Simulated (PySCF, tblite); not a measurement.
# 1-propanol: a rotation path, then NMR shifts and spin-spin couplings on frames, part 2 of 3

tblite 0.8.0 and PySCF 2.14.0. Atoms count from 0. Earlier steps stand in the parts before.

## (6) Spin-spin couplings: image 2, B3LYP/pcJ-1

What the job is given:

```
{"job": {"kind": "j", "xc": "B3LYP", "basis": "pcJ-1"}, "charge": 0, "multiplicity": 1}
C     -1.490400     0.117300     0.115800
C     -0.152000    -0.041900    -0.593300
C      0.978300    -0.356400     0.396700
O      2.242000     0.069300    -0.055600
H     -1.746800    -0.794900     0.649300
H     -1.444700     0.930900     0.836600
H     -2.279100     0.338500    -0.598900
H     -0.221400    -0.833400    -1.341100
H      0.093200     0.883000    -1.123600
H      0.755200     0.104800     1.371100
H      1.070600    -1.433700     0.546900
H      2.196300     1.016000    -0.229900
```

Level: B3LYP/pcJ-1 indirect spin-spin coupling, non-relativistic, gas phase.

What it wrote:

```text
coarse grid: 9304 points
cycle   1  E = -194.2279210026  dE =  2.259e-01  |g| = 7.079e-01  |ddm| = 2.419e+00
cycle   2  E = -194.1363434430  dE =  9.158e-02  |g| = 1.018e+00  |ddm| = 1.279e+00
cycle   3  E = -194.3226218740  dE = -1.863e-01  |g| = 8.384e-02  |ddm| = 8.171e-01
cycle   4  E = -194.3236389915  dE = -1.017e-03  |g| = 4.365e-02  |ddm| = 8.213e-02
cycle   5  E = -194.3240724223  dE = -4.334e-04  |g| = 4.821e-03  |ddm| = 3.413e-02
cycle   6  E = -194.3240768607  dE = -4.438e-06  |g| = 9.731e-04  |ddm| = 3.984e-03
final grid: 87808 points
cycle   7  E = -194.3666272389  dE = -1.041e-04  |g| = 6.047e-03  |ddm| = 1.633e-02
cycle   8  E = -194.3666220117  dE =  5.227e-06  |g| = 7.524e-03  |ddm| = 9.498e-03
cycle   9  E = -194.3666353794  dE = -1.337e-05  |g| = 7.785e-04  |ddm| = 5.537e-03
cycle  10  E = -194.3666354290  dE = -4.957e-08  |g| = 5.782e-04  |ddm| = 9.120e-04
cycle  11  E = -194.3666354846  dE = -5.560e-08  |g| = 3.331e-05  |ddm| = 3.637e-04
cycle  12  E = -194.3666354848  dE = -2.195e-10  |g| = 1.068e-05  |ddm| = 3.506e-05
converged SCF energy = -194.3666354848

Indirect spin-spin couplings (Hz)
  i      j    bonds     total        FC       PSO       DSO        SD
  0 C    1 C    1     33.029    33.069    -0.207     0.167         -
  0 C    2 C    2      1.635     1.776    -0.155     0.013         -
  0 C    3 O    3     -0.129    -0.309     0.137     0.043         -
  0 C    4 H    1    131.156   129.299     1.254     0.602         -
  0 C    5 H    1    131.671   129.820     1.242     0.609         -
  0 C    6 H    1    132.631   130.810     1.248     0.573         -
  0 C    7 H    2     -2.822    -2.836     0.250    -0.237         -
  0 C    8 H    2     -4.252    -4.244     0.208    -0.217         -
  0 C    9 H    3      5.554     5.514    -0.093     0.133         -
  0 C   10 H    3      0.194     0.214     0.149    -0.169         -
  0 C   11 H    4     -0.450    -0.407     0.147    -0.190         -
  1 C    2 C    1     35.458    35.832    -0.593     0.218         -
  1 C    3 O    2      0.455    -0.172     0.612     0.014         -
  1 C    4 H    2     -4.090    -4.153     0.262    -0.199         -
  1 C    5 H    2     -3.839    -3.881     0.241    -0.199         -
  1 C    6 H    2     -2.986    -3.014     0.247    -0.219         -
  1 C    7 H    1    135.326   133.600     0.905     0.821         -
  1 C    8 H    1    131.366   129.527     0.973     0.866         -
  1 C    9 H    2      1.017     1.090     0.059    -0.132         -
  1 C   10 H    2     -1.568    -1.482     0.065    -0.152         -
  1 C   11 H    3      1.251     1.164     0.084     0.003         -
  2 C    3 O    1     20.237    21.161    -0.833    -0.091         -
  2 C    4 H    3      3.164     3.131    -0.039     0.072         -
  2 C    5 H    3      3.534     3.582    -0.098     0.050         -
  2 C    6 H    3     15.059    15.068     0.398    -0.407         -
  2 C    7 H    2     -3.645    -3.506    -0.035    -0.105         -
  2 C    8 H    2     -5.551    -5.577     0.122    -0.096         -
  2 C    9 H    1    142.286   141.234     0.091     0.961         -
  2 C   10 H    1    148.845   147.878     0.040     0.927         -
  2 C   11 H    2     -2.597    -2.736     0.718    -0.579         -
  3 O    4 H    4      0.223     0.146    -0.093     0.170         -
  3 O    5 H    4      0.159     0.133    -0.094     0.119         -
  3 O    7 H    3      0.238     0.154    -0.034     0.118         -
  3 O    8 H    3     -4.099    -3.919    -0.175    -0.004         -
  3 O    9 H    2     -2.980    -2.619    -0.556     0.195         -
  3 O   10 H    2    -14.838   -14.158    -0.799     0.119         -
  3 O   11 H    1    -70.428   -57.316   -12.798    -0.314         -
  4 H    5 H    2    -12.974   -13.071     2.794    -2.697         -
  4 H    6 H    2    -13.468   -13.549     2.925    -2.844         -
  4 H    7 H    3      4.386     4.502     0.527    -0.643         -
  4 H    8 H    3     16.830    16.934     2.806    -2.910         -
  4 H    9 H    4     -0.169    -0.137    -0.365     0.333         -
  4 H   10 H    4     -0.329    -0.312    -0.509     0.492         -
  5 H    6 H    2    -13.479   -13.560     2.867    -2.785         -
  5 H    7 H    3     15.105    15.213     2.836    -2.945         -
  5 H    8 H    3      4.637     4.737     0.414    -0.515         -
  5 H    9 H    4     -0.284    -0.362    -1.538     1.616         -
  5 H   10 H    4     -0.292    -0.180     1.122    -1.235         -
  6 H    7 H    3      3.471     3.591     0.438    -0.558         -
  6 H    8 H    3      3.989     4.106     0.424    -0.542         -
  6 H   10 H    4     -0.607    -0.527     1.484    -1.565         -
  7 H    8 H    2    -13.596   -13.767     2.317    -2.146         -
  7 H    9 H    3     11.135    11.277     2.547    -2.690         -
  7 H   10 H    3      9.337     9.380    -0.265     0.221         -
  7 H   11 H    4     -0.312    -0.128     1.301    -1.485         -
  8 H    9 H    3      0.616     0.737     1.184    -1.305         -
  8 H   10 H    3      9.144     9.288     2.574    -2.718         -
  8 H   11 H    4     -0.281    -0.358    -2.109     2.185         -
  9 H   10 H    2    -11.321   -11.359     2.159    -2.121         -
  9 H   11 H    3      1.233     1.431     0.903    -1.101         -
 10 H   11 H    3     16.636    16.749     4.579    -4.693         -
```

Wall time 17 s (1 thread, shared host).

This run: J(C2,H9) 145.6 Hz, J(C1,H7) 133.3 Hz, J(C0,H4) 131.8 Hz (means over like pairs).

## (7) Nuclear shieldings: image 4, PBE0/pcSseg-1

What the job is given:

```
{"job": {"kind": "nmr", "xc": "PBE0", "basis": "pcSseg-1", "pop": false}, "charge": 0, "multiplicity": 1}
C     -1.430300     0.233800     0.117600
C     -0.163700    -0.170800    -0.627500
C      1.005000    -0.450200     0.337600
O      2.150500     0.323100     0.064400
H     -1.736000    -0.563600     0.791600
H     -1.261700     1.132000     0.708000
H     -2.242300     0.429900    -0.578300
H     -0.370800    -1.051900    -1.235900
H      0.135000     0.626100    -1.313500
H      0.678800    -0.275400     1.373600
H      1.337300    -1.486900     0.260800
H      1.899400     1.253000     0.075700
```

Method: GIAO PBE0/pcSseg-1 NMR shielding, non-relativistic, gas phase.

What it wrote:

```text
coarse grid: 9304 points
cycle   1  E = -193.9816476932  dE =  2.604e-01  |g| = 6.282e-01  |ddm| = 2.748e+00
cycle   2  E = -193.9315631027  dE =  5.008e-02  |g| = 8.347e-01  |ddm| = 1.019e+00
cycle   3  E = -194.0579604905  dE = -1.264e-01  |g| = 6.586e-02  |ddm| = 6.134e-01
cycle   4  E = -194.0586920911  dE = -7.316e-04  |g| = 2.791e-02  |ddm| = 6.111e-02
cycle   5  E = -194.0588747574  dE = -1.827e-04  |g| = 3.998e-03  |ddm| = 2.318e-02
cycle   6  E = -194.0588781224  dE = -3.365e-06  |g| = 7.413e-04  |ddm| = 3.680e-03
final grid: 87808 points
cycle   7  E = -194.0932795814  dE = -2.351e-05  |g| = 9.345e-03  |ddm| = 1.919e-02
cycle   8  E = -194.0932654699  dE =  1.411e-05  |g| = 1.268e-02  |ddm| = 1.421e-02
cycle   9  E = -194.0932980722  dE = -3.260e-05  |g| = 9.120e-04  |ddm| = 8.229e-03
cycle  10  E = -194.0932982340  dE = -1.618e-07  |g| = 1.423e-04  |ddm| = 7.136e-04
cycle  11  E = -194.0932982382  dE = -4.184e-09  |g| = 2.680e-05  |ddm| = 1.238e-04
cycle  12  E = -194.0932982384  dE = -1.517e-10  |g| = 8.409e-06  |ddm| = 2.860e-05
converged SCF energy = -194.0932982384

GIAO shielding tensors (ppm)
atom      isotropic    diamagn.    paramagn.     s11        s22        s33       span
  0 C      170.513     247.790     -77.277    154.313    172.660    184.567     30.254
  1 C      154.452     248.167     -93.716    124.339    162.210    176.807     52.468
  2 C      116.273     244.315    -128.042     85.871    111.154    151.794     65.923
  3 O      283.145     386.896    -103.751    230.337    276.327    342.772    112.435
  4 H       30.907      30.230       0.677     26.914     28.871     36.935     10.021
  5 H       30.756      30.734       0.022     26.866     29.303     36.100      9.234
  6 H       30.650      29.297       1.353     26.159     27.922     37.869     11.710
  7 H       29.514      30.890      -1.376     25.428     28.716     34.399      8.971
  8 H       30.611      31.754      -1.143     26.856     29.957     35.019      8.163
  9 H       28.175      30.782      -2.606     23.393     29.138     31.995      8.603
 10 H       27.557      29.331      -1.774     23.574     27.913     31.185      7.610
 11 H       31.733      32.432      -0.699     23.249     30.890     41.061     17.812
```

It took 5 s on 1 thread, shared host.

In short: δ C2 70.7, C1 32.5, C0 16.4, O3 52.9, H10 4.16, H9 3.54 ppm.

## (8) Spin-spin couplings: image 4, B3LYP/pcJ-1

The job, as its differences from that of step 7:

```diff
@@ -1,2 +1,2 @@
-{"job": {"kind": "nmr", "xc": "PBE0", "basis": "pcSseg-1", "pop": false}, "charge": 0, "multiplicity": 1}
+{"job": {"kind": "j", "xc": "B3LYP", "basis": "pcJ-1"}, "charge": 0, "multiplicity": 1}
 C     -1.430300     0.233800     0.117600
```

Method: B3LYP/pcJ-1 indirect spin-spin coupling, non-relativistic, gas phase.

What it wrote:

```text
coarse grid: 9304 points
cycle   1  E = -194.2243007848  dE =  2.238e-01  |g| = 7.100e-01  |ddm| = 2.415e+00
cycle   2  E = -194.1300530672  dE =  9.425e-02  |g| = 1.026e+00  |ddm| = 1.230e+00
cycle   3  E = -194.3195328383  dE = -1.895e-01  |g| = 8.447e-02  |ddm| = 7.783e-01
cycle   4  E = -194.3205783701  dE = -1.046e-03  |g| = 4.324e-02  |ddm| = 8.071e-02
cycle   5  E = -194.3210033117  dE = -4.249e-04  |g| = 5.428e-03  |ddm| = 3.330e-02
cycle   6  E = -194.3210091377  dE = -5.826e-06  |g| = 9.668e-04  |ddm| = 4.783e-03
final grid: 87808 points
cycle   7  E = -194.3633399537  dE = -1.035e-04  |g| = 6.193e-03  |ddm| = 1.644e-02
cycle   8  E = -194.3633341318  dE =  5.822e-06  |g| = 7.844e-03  |ddm| = 9.381e-03
cycle   9  E = -194.3633482892  dE = -1.416e-05  |g| = 8.052e-04  |ddm| = 5.583e-03
cycle  10  E = -194.3633483434  dE = -5.418e-08  |g| = 5.763e-04  |ddm| = 8.486e-04
cycle  11  E = -194.3633484004  dE = -5.702e-08  |g| = 2.857e-05  |ddm| = 3.512e-04
cycle  12  E = -194.3633484006  dE = -1.587e-10  |g| = 1.066e-05  |ddm| = 3.203e-05
converged SCF energy = -194.3633484006

Indirect spin-spin couplings (Hz)
  i      j    bonds     total        FC       PSO       DSO        SD
  0 C    1 C    1     33.346    33.352    -0.172     0.167         -
  0 C    2 C    2      0.897     1.049    -0.163     0.011         -
  0 C    3 O    3      0.036     0.020    -0.019     0.036         -
  0 C    4 H    1    132.251   130.423     1.222     0.605         -
  0 C    5 H    1    131.551   129.698     1.237     0.615         -
  0 C    6 H    1    131.289   129.478     1.238     0.573         -
  0 C    7 H    2     -2.883    -2.878     0.227    -0.231         -
  0 C    8 H    2     -3.815    -3.806     0.209    -0.218         -
  0 C    9 H    3      8.968     8.904    -0.121     0.185         -
  0 C   10 H    3      3.333     3.368     0.280    -0.315         -
  1 C    2 C    1     35.749    35.861    -0.329     0.217         -
  1 C    3 O    2      0.040    -0.402     0.427     0.015         -
  1 C    4 H    2     -4.362    -4.425     0.257    -0.194         -
  1 C    5 H    2     -3.592    -3.623     0.231    -0.201         -
  1 C    6 H    2     -2.897    -2.940     0.265    -0.222         -
  1 C    7 H    1    133.058   131.282     0.968     0.807         -
  1 C    8 H    1    133.235   131.478     0.897     0.861         -
  1 C    9 H    2      1.357     1.373     0.114    -0.131         -
  1 C   10 H    2     -1.329    -1.234     0.064    -0.159         -
  1 C   11 H    3      1.386     1.392    -0.019     0.013         -
  2 C    3 O    1     20.339    21.279    -0.849    -0.092         -
  2 C    4 H    3      3.378     3.377    -0.061     0.062         -
  2 C    5 H    3      3.475     3.572    -0.140     0.043         -
  2 C    6 H    3     14.815    14.854     0.370    -0.408         -
  2 C    7 H    2     -1.777    -1.660    -0.011    -0.107         -
  2 C    8 H    2     -5.784    -5.900     0.213    -0.097         -
  2 C    9 H    1    142.598   141.566     0.073     0.960         -
  2 C   10 H    1    148.563   147.593     0.058     0.912         -
  2 C   11 H    2     -2.626    -2.768     0.723    -0.581         -
  3 O    7 H    3     -1.165    -1.276    -0.087     0.198         -
  3 O    8 H    3     -5.017    -4.925    -0.052    -0.040         -
  3 O    9 H    2     -2.933    -2.542    -0.581     0.190         -
  3 O   10 H    2    -15.070   -14.427    -0.761     0.117         -
  3 O   11 H    1    -69.936   -56.788   -12.830    -0.318         -
  4 H    5 H    2    -12.848   -12.951     2.782    -2.678         -
  4 H    6 H    2    -13.371   -13.449     2.895    -2.817         -
  4 H    7 H    3      5.126     5.238     0.500    -0.611         -
  4 H    8 H    3     16.878    16.982     2.799    -2.903         -
  4 H    9 H    4     -0.230    -0.270    -1.130     1.169         -
  4 H   10 H    4     -0.322    -0.251     0.273    -0.344         -
  5 H    6 H    2    -13.348   -13.427     2.851    -2.771         -
  5 H    7 H    3     16.132    16.244     2.833    -2.946         -
  5 H    8 H    3      5.068     5.167     0.448    -0.546         -
  5 H    9 H    4     -0.294    -0.323    -1.209     1.238         -
  5 H   10 H    4     -0.270    -0.151     1.518    -1.637         -
  6 H    7 H    3      3.344     3.460     0.438    -0.555         -
  6 H    8 H    3      3.614     3.728     0.429    -0.543         -
  6 H    9 H    4      0.360     0.409     1.583    -1.632         -
  6 H   10 H    4      0.563     0.640     1.559    -1.635         -
  7 H    8 H    2    -15.331   -15.492     2.312    -2.152         -
  7 H    9 H    3      5.493     5.629     2.030    -2.166         -
  7 H   10 H    3     11.039    11.077    -0.523     0.485         -
  7 H   11 H    4     -0.478    -0.293     1.758    -1.943         -
  8 H    9 H    3      1.439     1.562     2.025    -2.147         -
  8 H   10 H    3      3.111     3.246     2.039    -2.175         -
  8 H   11 H    4     -0.519    -0.522    -1.749     1.752         -
  9 H   10 H    2    -11.604   -11.637     2.168    -2.134         -
  9 H   11 H    3      1.197     1.393     0.949    -1.145         -
 10 H   11 H    3     17.030    17.139     4.596    -4.705         -
```

Wall time 15 s (1 thread, shared host).

In short: J(C2,H9) 145.6 Hz, J(C1,H7) 133.1 Hz, J(C0,H4) 131.7 Hz (means over like pairs).

## (9) Shielding tensors: image 6, PBE0/pcSseg-1

What the job is given:

```
{"job": {"kind": "nmr", "xc": "PBE0", "basis": "pcSseg-1", "pop": false}, "charge": 0, "multiplicity": 1}
C     -1.345200     0.348200     0.103200
C     -0.176300    -0.282300    -0.646400
C      1.031700    -0.516300     0.273200
O      1.978300     0.525700     0.221600
H     -1.663200    -0.309900     0.909900
H     -1.065700     1.305900     0.537600
H     -2.189900     0.510000    -0.561900
H     -0.499500    -1.231400    -1.075700
H      0.138900     0.360200    -1.471700
H      0.684200    -0.656500     1.307500
H      1.579600    -1.411700    -0.026800
H      1.528400     1.357400     0.403600
```

Level: GIAO PBE0/pcSseg-1 NMR shielding, non-relativistic, gas phase.

What it wrote:

```text
coarse grid: 9304 points
cycle   1  E = -193.9834360486  dE =  2.619e-01  |g| = 6.285e-01  |ddm| = 2.749e+00
cycle   2  E = -193.9308303774  dE =  5.261e-02  |g| = 8.420e-01  |ddm| = 1.057e+00
cycle   3  E = -194.0599587646  dE = -1.291e-01  |g| = 6.668e-02  |ddm| = 6.441e-01
cycle   4  E = -194.0607149748  dE = -7.562e-04  |g| = 2.772e-02  |ddm| = 6.133e-02
cycle   5  E = -194.0608943283  dE = -1.794e-04  |g| = 4.498e-03  |ddm| = 2.323e-02
cycle   6  E = -194.0608986672  dE = -4.339e-06  |g| = 6.953e-04  |ddm| = 4.116e-03
final grid: 87808 points
cycle   7  E = -194.0957839433  dE = -2.590e-05  |g| = 9.047e-03  |ddm| = 1.922e-02
cycle   8  E = -194.0957715291  dE =  1.241e-05  |g| = 1.208e-02  |ddm| = 1.380e-02
cycle   9  E = -194.0958016713  dE = -3.014e-05  |g| = 9.337e-04  |ddm| = 7.876e-03
cycle  10  E = -194.0958018375  dE = -1.662e-07  |g| = 1.486e-04  |ddm| = 7.312e-04
cycle  11  E = -194.0958018420  dE = -4.419e-09  |g| = 2.838e-05  |ddm| = 1.294e-04
cycle  12  E = -194.0958018421  dE = -1.671e-10  |g| = 8.532e-06  |ddm| = 2.978e-05
converged SCF energy = -194.0958018421

GIAO shielding tensors (ppm)
atom      isotropic    diamagn.    paramagn.     s11        s22        s33       span
  0 C      170.930     247.961     -77.031    152.892    175.316    184.581     31.690
  1 C      155.936     248.131     -92.195    133.367    159.463    174.978     41.612
  2 C      116.490     244.105    -127.615     91.635    112.065    145.769     54.135
  3 O      293.593     388.061     -94.468    260.383    284.735    335.660     75.277
  4 H       30.892      30.382       0.510     27.001     28.672     37.002     10.002
  5 H       30.701      31.014      -0.313     26.686     29.568     35.849      9.163
  6 H       30.542      29.372       1.170     26.016     27.908     37.703     11.687
  7 H       29.926      30.930      -1.004     25.197     28.986     35.595     10.398
  8 H       30.353      31.103      -0.750     26.982     28.925     35.153      8.171
  9 H       28.097      30.546      -2.450     23.823     28.362     32.105      8.283
 10 H       27.598      29.185      -1.587     23.002     27.904     31.886      8.884
 11 H       31.275      32.823      -1.548     22.364     30.610     40.852     18.487
```

Wall time 5.1 s (1 thread, shared host).

Key values: δ C2 70.4, C1 31.0, C0 16.0, O3 42.5, H10 4.12, H9 3.62 ppm.

(Part 2 of 3 ends here.)
